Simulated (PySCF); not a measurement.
# Atomic charges by several schemes

Compound: C5H13N.
Z-matrix (Å and degrees, PBE0-D3(BJ)/def2-SVP geometry), rows numbered from 1:
```
C 
C   1  1.5203
C   2  1.5214  1  113.31
C   3  1.5187  2  113.64  1   178.88
N   4  1.4420  3  111.79  2   177.14
C   5  1.4394  4  114.21  3   179.88
H   1  1.1006  2  111.73  3   179.50
H   1  1.1019  2  111.20  3    59.24
H   1  1.1021  2  111.25  3   -60.27
H   2  1.1045  1  109.59  3  -122.09
H   2  1.1045  1  109.60  3   122.39
H   3  1.1066  2  109.15  1    56.86
H   3  1.1034  2  110.28  1   -59.15
H   4  1.1165  3  109.21  2   -57.07
H   4  1.1059  3  109.15  2    57.63
H   5  1.0175  4  109.73  3    55.46
H   6  1.1030  5  109.84  4    63.99
H   6  1.1135  5  114.70  4   -56.25
H   6  1.1006  5  110.26  4  -178.23
```

Density: PBE0/pcSseg-1 (PySCF); schemes: Mulliken, IAO, Hirshfeld and ESP-fitted. Isolated species at its PBE0-D3(BJ)/def2-SVP geometry (one conformer only).

Q: For which atoms does the sign change between the 4 schemes (beyond +0.03 e in one, beyond −0.03 e in another)?

A: C2, C4, H10 and H11. Atomic charges aren't observables, and each scheme defines them in its own way.

Q: At which atom do the 4 schemes differ most?

A: At C2: from -0.285 (Mulliken) to +0.328 e (ESP-fitted), 0.613 e apart.

Q: Which atoms carry the highest charge in the Mulliken, IAO, Hirshfeld and ESP-fitted schemes?

A: All schemes agree: Mulliken H16 (+0.172); IAO H16 (+0.235); Hirshfeld H16 (+0.106); ESP-fitted H16 (+0.349).

Q: What partial charge does each atom carry?

A: In e:

```csv
atom,environment,Mulliken,IAO,Hirshfeld,ESP-fitted
C1,methyl carbon,-0.268,-0.406,-0.114,-0.270
C2,chain CH2 carbon,-0.285,-0.242,-0.063,+0.328
C3,chain CH2 carbon,-0.263,-0.246,-0.070,-0.165
C4,sp3 carbon bound to nitrogen,-0.020,-0.133,-0.025,+0.240
N5,secondary amine nitrogen,-0.514,-0.406,-0.167,-0.705
C6,N-methyl carbon,-0.122,-0.296,-0.072,-0.015
H7,methyl hydrogen,+0.117,+0.138,+0.040,+0.055
H8,methyl hydrogen,+0.111,+0.133,+0.038,+0.060
H9,methyl hydrogen,+0.109,+0.132,+0.037,+0.053
H10,methylene hydrogen,+0.117,+0.126,+0.035,-0.075
H11,methylene hydrogen,+0.114,+0.124,+0.034,-0.076
H12,methylene hydrogen,+0.107,+0.117,+0.032,+0.029
H13,methylene hydrogen,+0.123,+0.133,+0.034,+0.024
H14,methylene hydrogen,+0.087,+0.088,+0.018,-0.029
H15,methylene hydrogen,+0.112,+0.126,+0.035,+0.040
H16,N–H hydrogen,+0.172,+0.235,+0.106,+0.349
H17,methyl hydrogen,+0.110,+0.137,+0.039,+0.069
H18,methyl hydrogen,+0.080,+0.098,+0.022,+0.020
H19,methyl hydrogen,+0.114,+0.142,+0.043,+0.069
```

Mean size of the charges over all atoms: IAO 0.182 e, Mulliken 0.155 e, ESP-fitted 0.141 e, Hirshfeld 0.054 e. Each set sums to the total charge, 0, to within 0.001 e. The IAO scheme projects the occupied orbitals on a minimal set of polarised atomic orbitals and counts the electrons in each atom's part of it.

Q: Sum the charges by element, for elements with more than one atom.

A: 
| element | atoms | Mulliken | IAO | Hirshfeld | ESP-fitted |
| --- | --- | --- | --- | --- | --- |
| C | 5 | -0.959 | -1.323 | -0.344 | +0.118 |
| H | 13 | +1.473 | +1.729 | +0.511 | +0.588 |

Q: How many electrons does the ESP-fitted scheme count on C1?

A: Z − q = 6 − (-0.270) = 6.270.

Q: How closely do the schemes follow one another over all atoms?

A: Correlation coefficient and root-mean-square difference: IAO with Hirshfeld 0.97, 0.142 e; Mulliken with Hirshfeld 0.96, 0.127 e; Mulliken with IAO 0.95, 0.066 e; Hirshfeld with ESP-fitted 0.67, 0.183 e; Mulliken with ESP-fitted 0.59, 0.186 e; IAO with ESP-fitted 0.52, 0.208 e.

The run behind these numbers computed NMR shieldings as well. On one thread, Arm Neoverse V1 (aarch64), no GPU, on a shared host, this took 24 s (grids of density and orbitals included) and 0.95 GiB of memory at its peak.
